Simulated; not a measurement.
C5H12S can be A, `CCCCSC`, or B, `CSC(C)(C)C`.

Computed with an electronic-structure code on PBE0-D4/def2-TZVP structures; ΔE is electronic, products minus reactants. CCSD(T)/CBS is the MP2 limit (def2-TZVPP, def2-QZVPP) plus CCSD(T) − MP2 in def2-TZVPP, frozen cores. DFT in def2-TZVPP. B3LYP here is the variant with VWN-RPA as its local correlation; programs differ in this. Each species was taken in one conformer, which may not be the lowest.

(1) Which is lower in electronic energy at CCSD(T)/CBS, and by how much? (An estimate is asked.)

(2) Give E(B) − E(A) in kcal/mol with HF/def2-TZVPP, ωB97M-V, PBE-D4, B3LYP-D4, r2SCAN-D4, CCSD(T)/def2-SVP, BLYP-D4. (Estimate.)

Largest T1 diagnostic: 0.009.

Answers

(1) Computed: B, by 3.7 kcal/mol.

(2) Computed: HF/def2-TZVPP 0.5, ωB97M-V -3.1, PBE-D4 -2.4, B3LYP-D4 -2.4, r2SCAN-D4 -3.1, CCSD(T)/def2-SVP -3.7, BLYP-D4 -2.7. The order is the other way round with HF/def2-TZVPP.

In def2-TZVPP, CCSD(T) changes the Hartree–Fock value by −4.2 kcal/mol (the triples alone add −0.8 kcal/mol) and MP2 changes it by −5.5 kcal/mol. From BLYP to BHLYP (50 % exact exchange), in def2-TZVPP and without D4, E(B) − E(A) moves by −0.7 kcal/mol.

Wall-clock times of runs on species here (18 atoms): BLYP-D4/def2-TZVPP single point (2 runs), 2.2 to 2.7 s each; PBE0-D4/def2-TZVP relaxation (2 runs), 8.5 to 18 s each. They ran on one NVIDIA H100 GPU, with 2 threads of AMD EPYC 7R13. The hosts and some GPUs were shared with other jobs. The program was a development build.
